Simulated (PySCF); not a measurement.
# C2H2O2: the cost of one run

Programs: PySCF 2.14.0. All values are calculated, for the isolated system unless a continuum is named. Atoms count from 0, parts from 1.

### 1 The system as given

6 atoms, charge 0, multiplicity 1; geometry: GFN2-xTB. Parts: 1 = atoms 0–3, `C=O`, charge 0; 2 = atoms 4–5, `[C-]#[O+]`, charge 0.

### 2 Relaxing the molecule at PBE0-D3(BJ)/def2-TZVPD

The job: settings as JSON, then the geometry in Å.

```
{"job": {"xc": "PBE0", "basis": "def2-TZVPD", "d3": "d3bj", "grid": 3, "kind": "geom", "shake": 0.01}, "charge": 0, "multiplicity": 1, "parts": [{"atoms": "0-3", "charge": 0, "multiplicity": 1}, {"atoms": "4-5", "charge": 0, "multiplicity": 1}]}
C      0.000382    -0.104721    -0.114336
O      1.156793    -0.071402    -0.290725
H     -0.512328    -0.678540     0.668874
H     -0.677639     0.505321    -0.748882
C      1.665724     1.358431    -2.046715
O      2.795832     1.358117    -2.104828
```

The run is started by

```sh
OMP_NUM_THREADS=1 python cluster_run.py task.json out
```

The driver reads the jobs from task.json and runs them one after another.

**Question.** How long does this first job take on 1 thread of Arm Neoverse N1, shared host, and how much memory does it need?

About 1.7 min, with a peak of 0.62 GiB.
